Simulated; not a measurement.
Born–Oppenheimer molecular dynamics of H₉NSi₂ (12 atoms, charge 0, multiplicity 1). It starts at the highest image of a converged band. Of that band: Neighbouring images differ by up to 2.3 eV, so the band resolves the path poorly. A vibrational analysis at the climbing image gives one clearly imaginary mode, 1370i cm⁻¹: a first-order saddle point.

Theory: RKS r2SCAN-D4/6-31G*.

```yaml
ensemble: NVE (velocity Verlet)
time_step: 0.5 fs
steps_asked: 200
starting_velocities_drawn_for: 100 K
seed: 2220
```

Frames 5 fs apart, positions in Å, forces in eV/Å.

Velocities at 35 fs (Å/ps):

```
Si 9.38 -1.07 2.72
Si 1.07 1.70 -6.47
H -10.83 6.74 -35.48
H -7.46 -4.27 -6.13
H -18.10 15.80 -5.74
H -1.62 -26.13 -11.00
N 0.98 -2.20 5.93
H 3.31 -27.67 57.07
H -25.33 21.25 -1.63
H -3.87 0.83 33.95
H -133.53 15.22 -12.46
H -107.39 11.15 3.36
```

```xyz
12
Properties=species:S:1:pos:R:3:forces:R:3 time_fs=35 energy_less_start_eV=-2.151 T=1765
Si -0.173 0.161 0.174 -0.83 -0.64 -0.88
Si -0.019 -0.112 2.551 -0.09 -0.48 0.04
H -1.268 -0.799 3.066 0.26 0.21 -0.21
H 1.123 -1.054 2.854 -0.21 0.10 -0.23
H 0.225 1.028 3.455 0.00 0.43 0.02
H 1.179 -0.099 -0.451 -0.27 0.13 0.27
N -0.899 1.399 -0.828 -0.24 0.08 0.42
H -1.891 1.655 -0.780 0.55 -0.29 0.14
H -0.350 2.184 -1.118 0.27 0.58 -0.04
H -1.153 -0.932 -0.228 0.53 -0.11 0.47
H -4.532 0.383 0.548 1.57 -0.11 1.16
H -3.884 0.333 1.029 -1.56 0.12 -1.16
12
Properties=species:S:1:pos:R:3:forces:R:3 time_fs=40 energy_less_start_eV=-2.148 T=1763
Si -0.129 0.153 0.184 -0.37 -0.19 -0.67
Si -0.014 -0.103 2.520 0.00 0.88 0.25
H -1.302 -0.749 2.876 -0.12 -0.06 0.13
H 1.073 -1.069 2.808 0.16 -0.11 0.09
H 0.135 1.122 3.412 0.05 -0.41 -0.30
H 1.149 -0.216 -0.477 0.16 0.06 0.07
N -0.891 1.391 -0.796 0.01 0.36 0.35
H -1.859 1.512 -0.494 0.14 0.28 -0.36
H -0.482 2.284 -1.098 -0.14 -0.57 0.50
H -1.121 -0.943 -0.020 0.10 -0.24 -0.07
H -5.086 0.451 0.569 -2.19 0.22 -1.57
H -4.533 0.397 0.963 2.20 -0.22 1.57
12
Properties=species:S:1:pos:R:3:forces:R:3 time_fs=45 energy_less_start_eV=-1.997 T=1644
Si -0.088 0.144 0.188 0.04 -0.37 -0.59
Si -0.009 -0.089 2.490 -0.14 0.43 0.03
H -1.349 -0.706 2.712 0.05 -0.02 0.29
H 1.048 -1.100 2.777 0.02 0.06 0.20
H 0.060 1.145 3.318 0.23 -0.05 0.24
H 1.149 -0.316 -0.484 0.22 0.11 -0.05
N -0.885 1.384 -0.756 -0.66 -0.64 0.73
H -1.794 1.426 -0.293 -0.32 0.36 -0.50
H -0.613 2.326 -0.987 0.56 0.13 0.21
H -1.056 -1.002 0.173 0.00 0.01 -0.56
H -5.722 0.528 0.528 0.60 -0.07 0.41
H -5.097 0.452 0.958 -0.60 0.07 -0.41
12
Properties=species:S:1:pos:R:3:forces:R:3 time_fs=50 energy_less_start_eV=-1.844 T=1527
Si -0.047 0.130 0.187 0.24 -0.96 -0.68
Si -0.005 -0.071 2.460 -0.23 -0.15 0.25
H -1.382 -0.666 2.617 0.30 0.10 0.36
H 1.027 -1.117 2.793 -0.18 0.25 0.16
H 0.037 1.154 3.274 0.27 0.19 0.44
H 1.191 -0.384 -0.497 -0.14 0.40 0.05
N -0.890 1.371 -0.704 -0.84 0.27 0.56
H -1.789 1.418 -0.207 -0.10 0.04 -0.53
H -0.627 2.350 -0.821 0.57 -0.40 0.12
H -0.987 -1.060 0.238 0.11 0.25 -0.73
H -6.343 0.606 0.499 1.61 -0.24 1.06
H -5.676 0.506 0.942 -1.60 0.24 -1.06
12
Properties=species:S:1:pos:R:3:forces:R:3 time_fs=55 energy_less_start_eV=-2.013 T=1658
Si -0.005 0.110 0.180 -0.42 -0.60 -0.69
Si -0.003 -0.053 2.434 0.08 0.79 1.11
H -1.362 -0.610 2.606 -0.22 -0.07 0.32
H 0.975 -1.087 2.849 0.13 -0.09 0.17
H 0.074 1.187 3.314 0.15 -0.43 -0.24
H 1.219 -0.363 -0.506 0.26 0.40 -0.16
N -0.907 1.361 -0.644 0.47 0.48 0.11
H -1.831 1.427 -0.230 -0.29 0.02 -0.12
H -0.511 2.305 -0.624 -0.04 -0.29 -0.06
H -0.901 -1.076 0.138 -0.13 -0.20 -0.44
H -6.892 0.673 0.516 -2.28 0.41 -1.47
H -6.326 0.571 0.880 2.28 -0.41 1.47
12
Properties=species:S:1:pos:R:3:forces:R:3 time_fs=60 energy_less_start_eV=-2.153 T=1764
Si 0.034 0.083 0.166 -1.23 -0.87 -1.17
Si -0.001 -0.030 2.416 0.06 -0.32 1.39
H -1.376 -0.563 2.667 0.00 0.07 0.07
H 0.943 -1.067 2.941 0.01 -0.01 -0.07
H 0.149 1.147 3.315 0.08 0.22 -0.14
H 1.298 -0.244 -0.545 0.15 0.44 0.00
N -0.918 1.357 -0.581 0.64 -0.08 0.15
H -1.903 1.440 -0.299 0.64 0.04 -0.06
H -0.404 2.221 -0.445 -0.56 0.56 -0.16
H -0.833 -1.125 -0.065 0.20 -0.06 -0.01
H -7.526 0.754 0.476 0.62 -0.13 0.39
H -6.890 0.622 0.876 -0.62 0.13 -0.39
12
Properties=species:S:1:pos:R:3:forces:R:3 time_fs=65 energy_less_start_eV=-2.151 T=1764
Si 0.062 0.050 0.143 -0.90 -0.55 -1.57
Si 0.002 -0.010 2.410 0.02 -1.08 1.40
H -1.391 -0.499 2.746 0.23 0.20 -0.13
H 0.913 -1.051 3.018 -0.11 0.07 -0.24
H 0.245 1.153 3.281 0.03 0.56 -0.12
H 1.401 -0.025 -0.579 -0.42 0.25 0.42
N -0.914 1.354 -0.516 1.89 0.55 0.04
H -1.898 1.460 -0.365 -0.51 -0.17 0.25
H -0.425 2.231 -0.300 -0.63 0.00 -0.30
H -0.720 -1.186 -0.273 0.40 0.17 0.26
H -8.144 0.835 0.448 1.62 -0.39 0.99
H -7.470 0.672 0.859 -1.62 0.39 -0.99
12
Properties=species:S:1:pos:R:3:forces:R:3 time_fs=70 energy_less_start_eV=-2.255 T=1845
Si 0.084 0.013 0.107 -0.25 0.98 -0.50
Si 0.006 0.003 2.416 0.48 -0.03 0.95
H -1.369 -0.393 2.801 -0.30 0.07 -0.01
H 0.866 -1.029 3.049 0.16 -0.21 0.04
H 0.344 1.266 3.205 -0.18 -0.26 -0.60
H 1.425 0.249 -0.526 -0.07 -0.20 0.27
N -0.889 1.358 -0.450 -0.89 0.31 -0.20
H -1.915 1.429 -0.391 0.68 -0.62 0.02
H -0.554 2.281 -0.216 0.39 0.21 0.00
H -0.525 -1.223 -0.430 -0.01 -0.25 0.01
H -8.691 0.897 0.462 -2.30 0.63 -1.37
H -8.122 0.742 0.800 2.30 -0.63 1.37
12
Properties=species:S:1:pos:R:3:forces:R:3 time_fs=75 energy_less_start_eV=-2.282 T=1864
Si 0.103 -0.017 0.067 0.24 1.51 0.50
Si 0.013 0.014 2.429 0.11 -0.65 -0.06
H -1.398 -0.266 2.850 0.03 0.11 -0.02
H 0.849 -1.042 3.084 0.02 0.07 0.11
H 0.408 1.340 3.007 -0.04 -0.06 -0.20
H 1.430 0.479 -0.408 0.22 -0.54 0.08
N -0.869 1.368 -0.388 -0.18 0.07 -0.38
H -1.867 1.276 -0.404 -0.57 -0.04 0.03
H -0.630 2.334 -0.144 0.21 -0.67 -0.06
H -0.322 -1.298 -0.578 -0.05 0.21 0.01
H -9.325 0.982 0.424 0.62 -0.19 0.36
H -8.686 0.788 0.794 -0.62 0.19 -0.36
12
Properties=species:S:1:pos:R:3:forces:R:3 time_fs=80 energy_less_start_eV=-1.993 T=1642
Si 0.124 -0.034 0.031 0.90 1.55 1.16
Si 0.021 0.020 2.443 -0.31 -1.00 -0.78
H -1.420 -0.116 2.893 0.37 0.05 -0.06
H 0.837 -1.039 3.144 -0.10 0.34 0.11
H 0.465 1.400 2.758 0.12 0.07 0.14
H 1.474 0.583 -0.270 -0.01 -0.71 -0.04
N -0.860 1.373 -0.333 -1.26 -2.31 -1.04
H -1.854 1.130 -0.405 0.36 0.93 0.17
H -0.644 2.310 -0.071 0.07 0.49 0.22
H -0.134 -1.325 -0.722 -0.15 0.60 0.12
H -9.941 1.065 0.397 1.62 -0.55 0.91
H -9.268 0.837 0.777 -1.62 0.55 -0.91
12
Properties=species:S:1:pos:R:3:forces:R:3 time_fs=85 energy_less_start_eV=-1.952 T=1611
Si 0.153 -0.038 0.005 0.69 1.42 1.99
Si 0.027 0.018 2.449 0.15 0.14 -1.42
H -1.375 0.046 2.928 -0.17 -0.06 0.11
H 0.809 -0.968 3.235 0.15 0.07 0.28
H 0.543 1.454 2.540 -0.06 -0.61 0.27
H 1.526 0.529 -0.143 0.13 -0.28 -0.25
N -0.864 1.350 -0.294 0.15 -0.27 -0.70
H -1.843 1.159 -0.377 -0.61 0.34 0.06
H -0.652 2.299 0.027 -0.05 -0.70 -0.16
H 0.016 -1.234 -0.849 -0.38 -0.05 -0.17
H -10.487 1.122 0.409 -2.29 0.85 -1.26
H -9.920 0.912 0.721 2.29 -0.85 1.26
12
Properties=species:S:1:pos:R:3:forces:R:3 time_fs=90 energy_less_start_eV=-1.976 T=1627
Si 0.187 -0.031 -0.004 0.13 0.15 1.59
Si 0.033 0.016 2.445 -0.02 -0.36 -0.99
H -1.352 0.195 2.980 0.02 -0.13 -0.08
H 0.806 -0.870 3.380 -0.02 0.15 -0.08
H 0.616 1.392 2.385 0.11 0.01 0.37
H 1.605 0.410 -0.073 0.05 0.20 -0.31
N -0.873 1.316 -0.268 -0.84 0.04 -0.85
H -1.893 1.269 -0.330 0.50 -0.43 -0.03
H -0.649 2.213 0.119 0.46 0.38 0.19
H 0.080 -1.136 -1.000 -0.39 0.00 0.20
H -11.120 1.210 0.372 0.62 -0.25 0.33
H -10.486 0.955 0.712 -0.62 0.25 -0.33
```

Of the whole run (100 fs, mean temperature of the second half 1670 K): The conserved energy stayed within 0.26 meV per atom of its start (net change 0.098 meV per atom), so the integration is sound. The kinetic energy rose, since the run started high on the potential surface and went downhill. It ends in pieces (H2 + H7NSi2), so much of that is their flight and rotation, not heat. A run of 0.1 ps of so small a system gives no equilibrium averages. The orbitals stay closed-shell, which can raise the energy where a bond breaks towards radicals; this wasn't checked here.

Time of the run: 5.5 min on 1 thread of AMD EPYC 9R45 96-Core Processor (Zen 5) (shared host), peak memory 0.15 GiB.
